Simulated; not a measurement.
The input, for the program:

```yaml
crystal:
  periodic: [false, false, false]
  atoms:
    - {symbol: O, position_ang: [0.000000, -0.092053, 0.034879]}
    - {symbol: H, position_ang: [0.000000, 0.969515, -1.350076]}
    - {symbol: H, position_ang: [0.000000, 0.491675, 0.796429]}
basis:
  gaussian: {orbitals: STO-3G}
magnetization: {spin_polarized: false, initial_magnetization: 8}
correlation: {method: bccd_t, electrons: valence}
output: {forces: true}
```

```sh
$ dft run in.yaml --threads 1 --pin off --events-out ev --progress --plain --max-ram 2393MiB
```

Task: One thing in this input was set wrong on purpose, beside settings that are merely unusual. What is the gravest fault, and what does the program do?

Result: Far too many unpaired electrons. How the run ends: refused.
```
90 factors; integrals over basis functions are off by at most 1.1e-5 eV
Error: 9 electrons of one spin do not fit in 7 independent orbitals
```

Time and hardware: the BCCD(T)/STO-3G run behind this (3 atoms in its input) lasted 0.06 s of wall time on one thread of Intel Xeon Platinum 8488C. The host was shared, and the program was a development build.
